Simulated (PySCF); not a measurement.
# Assigning NMR signals

Molfile (atoms numbered from 1):
```
C5H6O
     RDKit          3D

 12 12  0  0  0  0  0  0  0  0999 V2000
    1.6222    0.1135    0.9968 C   0  0  0  0  0  0  0  0  0  0  0  0
    0.3629    0.0275    0.2295 C   0  0  0  0  0  0  0  0  0  0  0  0
   -0.2709   -0.9832   -0.4162 C   0  0  0  0  0  0  0  0  0  0  0  0
   -1.4554   -0.4242   -0.9853 C   0  0  0  0  0  0  0  0  0  0  0  0
   -1.4525    0.8825   -0.6394 C   0  0  0  0  0  0  0  0  0  0  0  0
   -0.3551    1.1718    0.0991 O   0  0  0  0  0  0  0  0  0  0  0  0
    1.4480    0.5137    1.9990 H   0  0  0  0  0  0  0  0  0  0  0  0
    2.3473    0.7654    0.5015 H   0  0  0  0  0  0  0  0  0  0  0  0
    2.0635   -0.8781    1.0933 H   0  0  0  0  0  0  0  0  0  0  0  0
    0.0680   -2.0051   -0.4803 H   0  0  0  0  0  0  0  0  0  0  0  0
   -2.2062   -0.9302   -1.5712 H   0  0  0  0  0  0  0  0  0  0  0  0
   -2.1263    1.7014   -0.8279 H   0  0  0  0  0  0  0  0  0  0  0  0
  1  2  1  0
  2  3  2  0
  3  4  1  0
  4  5  2  0
  5  6  1  0
  6  2  1  0
  1  7  1  0
  1  8  1  0
  1  9  1  0
  3 10  1  0
  4 11  1  0
  5 12  1  0
M  END
```

- NMR shieldings at B97-2/pcSseg-2/GIAO
- geometry: PBE0-D3(BJ)/def2-TZVP
- run in PySCF 2.14.0 with density-fitted response routines
- averaged over atoms made equivalent by symmetry, fast rotation or ring inversion, no solvent model, non-relativistic, a single conformation

References, each an isolated molecule treated in the same way: ¹³C (σ = 185.38 ppm), ¹H (σ = 31.64 ppm) vs TMS.

Problem. Assign these signals to the numbered atoms. ¹³C{¹H} NMR (computed): δ 159.7 (C), 147.3 (CH), 116.5 (CH), 112.3 (CH), 16.1 (CH3).

Solution. 
| δ (ppm) | atoms | environment | reason |
| --- | --- | --- | --- |
| 159.7 | C2 | substituted aromatic carbon next to the ring oxygen | – |
| 147.3 | C5 | aromatic CH next to the ring oxygen | – |
| 116.5 | C4 | aromatic CH | – |
| 112.3 | C3 | aromatic CH | – |
| 16.1 | C1 | methyl carbon on an aromatic ring | saturated and bonded to C and H only |

Problem. Assign these signals to the numbered atoms. ¹H NMR (300 MHz, computed): δ 7.48 (m, 1H), 6.48 (m, 1H), 6.19 (m, 1H), 2.35 (s, 3H).

Solution. 
| δ (ppm) | atoms | environment | reason |
| --- | --- | --- | --- |
| 7.48 | H12 | hydrogen on an aromatic CH next to the ring oxygen | ring-current deshielding |
| 6.48 | H11 | hydrogen on an aromatic CH | ring-current deshielding |
| 6.19 | H10 | hydrogen on an aromatic CH | – |
| 2.35 | H7/H8/H9 | hydrogen on a methyl carbon on an aromatic ring | benzylic-type position, deshielded by the ring |

Shifts are as computed. Against solution values, carbons near 30 ppm lie about +3 ppm off and those near 130 ppm about +7 ppm. Of 1211 compounds with measured shifts, 218 miss one by over three times the rms of a fit or turn the order of signals round; such compounds aren't used in these exercises. Multiplicities follow the n + 1 count of equivalent neighbours, as no J values were calculated; m marks all less simple cases, F and P coupling included.

Run time: the B97-2/pcSseg-2 NMR shielding run behind this (12 atoms in its input) took 32 s of wall time on one thread of Arm Neoverse V1, with a peak memory of 1.4 GiB. The host was shared with other jobs.
